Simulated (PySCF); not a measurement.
Gas-phase reaction: 2 vinylsilane + 2 CH3OH → 2 CH3SiH2 + 2 OH + C4H8 (1-butene)

Method: PySCF energies plus ideal-gas RRHO corrections (1 bar). S°(298 K) at PBE0/def2-TZVP differs from the NASA 1993 table for C4H8 (1-butene) (-15 J/mol/K); whether the harmonic model or the table's entry is off was not settled. † marks an energy on the PBE0/def2-TZVP geometry and frequencies; other levels use their own. MP2 freezes the core. 6-31G* has spherical d functions here. Open shells (unrestricted): CH3SiH2 (multiplicity 2), OH (multiplicity 2, electronic degeneracy 4); the rest are closed-shell singlets. Spin-orbit splitting is ignored; it lowers the true energy and changes the entropy of OH. B3LYP is the form with VWN-RPA correlation. CH3SiH2: computed as isolated molecules; such fragments, hydroxides, amides, oligomers or adducts are transient or little studied in the gas. MP2 isn't extrapolated to the basis-set limit; its ΔH°(298 K) is 552.3 kJ in def2-SVP and 591.2 kJ in def2-TZVPP. The harmonic model lacks anharmonicity and excited electronic states, which grow with temperature; levels with a mode under 35 cm⁻¹ are left out. Internal rotation in vinylsilane, CH3OH, CH3SiH2, C4H8 (1-butene) is treated as a harmonic vibration of one conformer, which makes the entropy rough.

```
level              ΔE electronic, kJ  ΔH°(298 K), kJ  ΔS°(298 K), J/K  ΔG°(2500 K), kJ
-----------------  -----------------  --------------  ---------------  ---------------
B3LYP/6-31G*                     561             547              151              149
HF/def2-TZVP†                    337             323              148              -66
M06-2X/def2-TZVP†                579             564              148              176
MP2/def2-TZVPP†                  606             591              148              203
PBE0/def2-QZVP†                  542             527              148              139
```
ΔH° is lowest at HF/def2-TZVP† and highest at MP2/def2-TZVPP†. No reference value is set beside these.
